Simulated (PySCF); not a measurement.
# doublet [C2HF3]+ at 6 levels

We compute a comparison of 6 runs (UHF/STO-3G, UB3LYP/6-31G*, U-wB97M-V/def2-SVPD, U-wB97X/def2-SVPD, UB3LYP/def2-SVPD, UM06-2X/def2-SVPD) of doublet [C2HF3]+. 

Program for the calculation: PySCF 2.14.0.

2 further runs of the same task are left out: 2 set aside as unsound or not needed.

## 1. The system as given

[C2HF3]+ has 6 atoms, charge +1, and is taken as a doublet. As SMILES of the parent species, `FC=C(F)F`. Geometry: relaxed at PBE0-D4/def2-TZVP. That shape belongs to the parent species and isn't relaxed for this state.

Bond lengths: F1–C2 1.332 Å, C2–C3 1.320 Å, C3–F4 1.308 Å, C3–F5 1.312 Å, C2–H6 1.080 Å. Angles: F1–C2–C3 120.8°, C2–C3–F4 125.2°, C2–C3–F5 122.9°, F4–C3–F5 111.9°, F1–C2–H6 116.4°, C3–C2–H6 122.8°.

## 2. A single-point energy at UHF/STO-3G (run 1)

Input file calc.py:

```python
from pyscf import gto

mol = gto.Mole()
mol.atom = '''
F     -0.886000    -0.775600     1.311900
C     -0.353300     0.181600     0.553600
C      0.342700    -0.121300    -0.526600
F      0.577800    -1.334100    -0.955300
F      0.885500     0.787000    -1.303100
H     -0.524600     1.198400     0.873400
'''
mol.charge = 1
mol.basis = 'sto-3g'
mol.spin = 1
mol.max_memory = 1860
mol.verbose = 4
mol.build()

mf = mol.UHF()
mf.conv_tol = 1e-10
mf.kernel()
if not mf.converged:
    mf = mf.newton().run(mf.mo_coeff, mf.mo_occ)

etot = mf.e_tot
print('E = %.10f Eh' % etot)
```

The run is started by

```bash
$ OMP_NUM_THREADS=1 python calc.py
```

The log of the run:

```text
PySCF version 2.14.0

[... 98 lines left out ...]
converged SCF energy = -369.180635857565  <S^2> = 0.75423457  2S+1 = 2.0042301
E = -369.1806358576 Eh
```

Run time: 1 s. Hardware: 1 thread of Intel Xeon Platinum 8259CL at 2.50GHz (Skylake/Cascade Lake), shared host; peak memory 0.12 GiB.

## 3. The energy at UB3LYP/6-31G(d) (spherical functions) (run 2)

Input file job.py:

```python
from pyscf import gto, dft

molecule = gto.Mole()
molecule.atom = [
    ('F', (-0.886000, -0.775600, 1.311900)),
    ('C', (-0.353300, 0.181600, 0.553600)),
    ('C', (0.342700, -0.121300, -0.526600)),
    ('F', (0.577800, -1.334100, -0.955300)),
    ('F', (0.885500, 0.787000, -1.303100)),
    ('H', (-0.524600, 1.198400, 0.873400)),
]
molecule.spin = 1
molecule.verbose = 3
molecule.max_memory = 1860
molecule.basis = '6-31g*'
molecule.charge = 1
molecule.build()

calc0 = dft.UKS(molecule)
calc0.xc = 'b3lyp'
calc0.grids.level = 5
calc0.conv_tol = 1e-10
calc0.kernel()
if not calc0.converged:
    calc0 = calc0.newton().run(calc0.mo_coeff, calc0.mo_occ)

e_tot = calc0.e_tot
print('Final energy', e_tot)
```

The run is started by

```bash
$ OMP_NUM_THREADS=1 python job.py
```

The log of the run:

```text
converged SCF energy = -375.903948947222  <S^2> = 0.751445  2S+1 = 2.0014445
Final energy -375.9039489472215
```

Wall time 24 s (1 thread of Intel Xeon Platinum 8259CL at 2.50GHz (Skylake/Cascade Lake), shared host); peak memory 0.39 GiB.

## 4. The energy at U-wB97M-V/def2-SVPD (run 3)

Input file calc.py:

```python
from pyscf import gto, dft

molecule = gto.Mole()
molecule.atom = '''
F     -1.674297    -1.465672     2.479132
C     -0.667640     0.343174     1.046152
C      0.647609    -0.229224    -0.995130
F      1.091884    -2.521084    -1.805255
F      1.673352     1.487214    -2.462502
H     -0.991350     2.264648     1.650487
'''
molecule.basis = 'def2-svpd'
molecule.verbose = 4
molecule.charge = 1
molecule.spin = 1
molecule.max_memory = 1860
molecule.unit = 'bohr'
molecule.build()

ks = dft.UKS(molecule)
ks.xc = 'wb97m-v'
ks.grids.level = 5
ks.nlcgrids.level = 1
ks.conv_tol = 1e-10
ks.kernel()
if not ks.converged:
    ks = ks.newton().run(ks.mo_coeff, ks.mo_occ)

e_final = ks.e_tot
print('Final energy', e_final)
```

The run is started by

```bash
$ OMP_NUM_THREADS=1 python calc.py
```

The log of the run:

```text
PySCF version 2.14.0

[... 65 lines left out ...]
WARN: HOMO -0.221917886593634 >= LUMO -0.221917886593635
[... 58 lines left out ...]
converged SCF energy = -375.542718525803  <S^2> = 0.75194907  2S+1 = 2.0019481
Final energy -375.54271852580257
```

Wall time 3 min (1 thread of Intel Xeon Platinum 8259CL at 2.50GHz (Skylake/Cascade Lake), shared host); peak memory 0.73 GiB.

Runs 4 to 5 aren't shown in full; the table further down has their settings and results.

## 5. A single-point energy at UM06-2X/def2-SVPD (run 6)

Input file geometry.xyz:

```xyz
6
C2HF3
F     -0.886000    -0.775600     1.311900
C     -0.353300     0.181600     0.553600
C      0.342700    -0.121300    -0.526600
F      0.577800    -1.334100    -0.955300
F      0.885500     0.787000    -1.303100
H     -0.524600     1.198400     0.873400
```

Input file run.py:

```python
from pyscf import gto, dft

mol = gto.Mole()
mol.atom = 'geometry.xyz'
mol.spin = 1
mol.verbose = 3
mol.charge = 1
mol.max_memory = 1860
mol.basis = 'def2-svpd'
mol.build()

myscf = dft.UKS(mol)
myscf.xc = 'm06-2x'
myscf.conv_tol = 1e-10
myscf.grids.level = 5
myscf.kernel()
if not myscf.converged:
    myscf = myscf.newton().run(myscf.mo_coeff, myscf.mo_occ)

etot = myscf.e_tot
print('E = %.10f Eh' % etot)
```

The run is started by

```bash
$ OMP_NUM_THREADS=1 python run.py
```

The log of the run:

```text
WARN: HOMO -0.238724459937434 >= LUMO -0.238724459937433

converged SCF energy = -375.501540508471  <S^2> = 0.75298844  2S+1 = 2.0029862
E = -375.5015405085 Eh
```

Run time: 92 s. Hardware: 1 thread of Intel Xeon Platinum 8259CL at 2.50GHz (Skylake/Cascade Lake), shared host; peak memory 0.7 GiB.

## 6. The series

```
run                                level  integration grid  nlc grid  energy (Eh)  HOMO energy (eV)  LUMO energy (eV)   ⟨S²⟩  wall time
  1                           UHF/STO-3G                 –         –  -369.180636            -18.22             -6.72  0.754        1 s
  2  UB3LYP/6-31G* (spherical functions)                 5         –  -375.903949            -16.07            -12.99  0.751       24 s
  3                  U-wB97M-V/def2-SVPD                 5         1  -375.542719            -18.93            -10.81  0.752      3 min
  4                    U-wB97X/def2-SVPD                 5         –  -375.555893            -19.12            -10.71  0.752       64 s
  5                     UB3LYP/def2-SVPD                 5         –  -375.642960            -16.51            -13.41  0.752       40 s
  6                    UM06-2X/def2-SVPD                 5         –  -375.501541            -18.13            -12.06  0.753       92 s
```

## 7. Outcome

| quantity | value |
| --- | --- |
| run 6: total energy | -375.50154 Eh |
| run 6: HOMO energy (highest over α and β) | -18.13 eV |
| run 6: LUMO energy (lowest over α and β) | -12.06 eV |
| run 6: ⟨S²⟩ | 0.753 |

What this shows: Totals of different functionals can't be ranked against each other. In run 1 the basis is minimal, so the values are rough. All runs together took 6.7 min, the longest 3 min.
